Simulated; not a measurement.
in.yaml

```yaml
crystal:
  periodic: [false, false, false]
  atoms:
    - {symbol: O, position_ang: [0.080319, -0.115709, 0.928528]}
    - {symbol: O, position_ang: [-0.084555, 0.122331, -0.929325]}
    - {symbol: H, position_ang: [-0.007935, 0.826768, 1.005441]}
    - {symbol: H, position_ang: [0.075174, -0.931889, -0.992791]}
basis:
  gaussian: {orbitals: STO-3G}
magnetization: {spin_polarized: false, initial_magnetization: 2}
correlation: {active_space: {window: {electrons: 10, orbitals: 6}, fixed_orbitals: true, states: [{multiplicity: 3, weights: [1, 0.5, 1]}]}}
```

```sh
$ dft run in.yaml --threads 1 --pin off --events-out ev --progress --plain --max-ram 2393MiB
```

The program prints:

```
184 factors; integrals over basis functions are off by at most 4.6e-8 eV
mean field evaluation 1: about -4042.2418 eV, gradient 1.3e1 eV
mean field evaluation 2: about -4042.3690 eV, gradient 1.3e1 eV
mean field evaluation 4: about -4043.4980 eV, gradient 7.5e0 eV
mean field evaluation 8: about -4043.1521 eV, gradient 2.7e-1 eV
mean field evaluation 16: about -4046.1831 eV, gradient 1.1e-6 eV
mean field evaluation 32: about -4039.1703 eV, gradient 1.2e1 eV
mean field evaluation 64: about -4046.0323 eV, gradient 1.2e-1 eV
mean field -4046.18314332 eV, -148.6944879155 hartree, gradient 1.3e-6 eV, S^2 2.000000; 9 other end points of the search recorded, 0 dependent functions left out
reference -4046.18314332 eV, -148.6944879155 hartree; 10, 8 occupied and 2, 4 virtual orbitals, 184 factors
state -4046.48405905 eV, -148.7055463647 hartree
state -4045.73810540 eV, -148.6781330737 hartree
state -4045.66967254 eV, -148.6756182125 hartree
Total energy: -4046.00911372 eV, -148.6880924457 hartree
```

Natural occupations, averaged over the states: 1.9999 1.9998 1.7695 1.6280 1.4464 1.1563.

The total printed last is the weighted mean of the 3 states, 0.475 eV above the lowest of them, and is no single state's energy.

Ran on 1 thread of Arm Neoverse V2, shared host: 0.12 s wall, 0.06 GiB peak host memory.
